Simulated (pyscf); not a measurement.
Multi-bond step: `[BH2][O][SiH3]` + `[OH2]` + `[NH3]` → `[BH2][OH]` + `[OH][SiH3]` + `[NH3]`

Gas phase, singlet surface, charge 0. Bonds broken: B1–O2, H9–O10, H12–N13. Bonds formed: B1–O10, O2–H12, H9–N13. Optimised with ωB97X-D3(BJ)/def2-SVP in PySCF.

Transition state (Å):

```xyz
15

B     -1.4243    -0.1116     0.7421
O     -0.4123     0.1740    -0.4710
Si    -0.8239    -0.3317    -2.0070
H     -2.4978    -0.4001     0.2032
H     -0.9153    -1.0222     1.3950
H     -2.0238     0.3977    -2.5052
H      0.3359    -0.0129    -2.8944
H     -1.0788    -1.7975    -2.0497
H      0.2701     1.5747     1.5139
O     -1.4691     1.1177     1.5442
H     -2.1710     1.6951     1.2307
H      0.5396     0.7374     0.0862
N      1.1417     1.3510     0.9805
H      1.6428     2.1950     0.7072
H      1.7452     0.7535     1.5455
```

One imaginary mode, 490i cm⁻¹; descent along it reached the two sides named, in the forms told below.

```csv
bond,change,reactant side (Å),saddle,product side
B1–O2,breaks,1.466,1.605,1.700
H9–O10,breaks,1.037,1.799,2.051
H12–N13,breaks,1.027,1.241,1.561
B1–O10,forms,1.620,1.469,1.431
O2–H12,forms,2.109,1.239,1.041
H9–N13,forms,1.590,1.046,1.030
```

Electronic energies relative to the separated reactants (kJ/mol):

```csv
level,barrier,reaction energy,reverse barrier
ωB97X-D3(BJ)/def2-TZVP,-70.9,-3.8,-67.1
PBE/def2-TZVP,-85.1,-10.9,-74.1
r²SCAN/def2-TZVP,-88.2,-8.7,-79.5
B3LYP-D3(BJ)/def2-TZVP,-71.5,-5.4,-66.1
PBE0-D3(BJ)/def2-TZVP,-90.3,-7.3,-83.0
M06-2X/def2-TZVP,-78.7,-4.6,-74.1
ωB97M-D3(BJ)/def2-TZVP,-71.3,-7.2,-64.1
HF/def2-TZVP,19.1,-4.6,23.7
```

With ωB97M-D3(BJ)/def2-TZVP energies and thermal terms (ideal gas, 1 atm, RRHO with modes under 100 cm⁻¹ raised to 100, one conformer, R ln 2 for chiral ones without a mode under 150 cm⁻¹), in kJ/mol:

```tsv
T (K)	ΔH‡	ΔG‡	ΔH	ΔG
298	-66.1	25.4	-5.4	-7.7
600	-64.8	118.2	-6.9	-9.2
900	-58.8	208.5	-7.2	-10.3
1200	-51.1	296.5	-7.2	-11.4
```

On the reactant side the descent ends in an adduct with a B–O contact, 94.6 kJ/mol under the separated species and 23.7 kJ/mol under the saddle at ωB97X-D3(BJ)/def2-TZVP. On the product side the descent ends in an adduct with a B–O contact (not fully relaxed), 76.8 kJ/mol under the separated species and 9.8 kJ/mol under the saddle at ωB97X-D3(BJ)/def2-TZVP. At ωB97X-D3(BJ)/def2-TZVP, PBE, r²SCAN, B3LYP-D3(BJ), PBE0-D3(BJ), M06-2X, ωB97M-D3(BJ) the saddle lies under the separated reactants, which points to a path from their complex (located at ωB97X-D3(BJ) alone). At ωB97X-D3(BJ)/def2-TZVP, PBE, r²SCAN, B3LYP-D3(BJ), PBE0-D3(BJ), M06-2X, ωB97M-D3(BJ) the saddle lies under the separated products, which points to a path from their complex (located at ωB97X-D3(BJ) alone). What is counted as formed (B–O) is already present as a longer contact in the reactant adduct; forming that adduct is a step of its own. What is counted as broken (B–O) persists as a longer contact in the product adduct; parting that adduct is a step of its own. One saddle was located; it need not be the lowest between these sides.
